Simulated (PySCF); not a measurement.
Homolysis of single bonds, series formyl-X. Isolated molecules, 0 K electronic values unless said otherwise. One relaxed conformer stands for each flexible species; it need not be the lowest. Strings in code marks are SMILES.

Level of theory: PBE-D3(BJ)/def2-TZVP // PBE0-D3(BJ)/def2-TZVP (PySCF). 

A: radical fragment (`C[CH]C`)
B: radical fragment (`[OH]`)
C: whole molecule (`N#CC=O`)
D: radical fragment (`[SH]`)
E: radical fragment (`O=[CH]`)
F: radical fragment (`C([S])=O`)

Problem. Which member has the lowest dipole moment?

Solution. A (0.23 D); next is D (0.87 D).
